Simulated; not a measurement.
Input file:

```yaml
crystal:
  periodic: [false, false, false]
  atoms:
    - { symbol: Al, position_ang: [-0.353441, -1.03765, 0.18765] }
    - { symbol: C, position_ang: [-0.102567, 0.999803, -0.082903] }
    - { symbol: H, position_ang: [-1.125259, -1.738861, -0.999201] }
    - { symbol: H, position_ang: [-0.468117, -1.465479, 1.704259] }
    - { symbol: H, position_ang: [1.171945, -0.013424, -0.275014] }
    - { symbol: F, position_ang: [1.561271, -0.979648, -0.274376] }
    - { symbol: H, position_ang: [0.507721, 1.623417, 0.593438] }
    - { symbol: H, position_ang: [-1.144877, 1.191204, 0.246873] }
    - { symbol: H, position_ang: [-0.046578, 1.420638, -1.100729] }
basis:
  gaussian: { orbitals: def2-SVP }
hamiltonian:
  xc: b3lyp
  dispersion: d4
phonons: {}
```

Launched with:

```bash
$ dft run input.yaml --threads 2 --pin off --max-ram 3072MiB --backend cpu --events-out ev --progress --plain --runs-dir out
```

Hardware: 2 threads of Arm Neoverse V1, with other jobs on the host.

Question: Roughly how long does this run take, and how much memory?

Answer: 47 s, with a peak of 0.14 GiB, for 0 ionic steps.
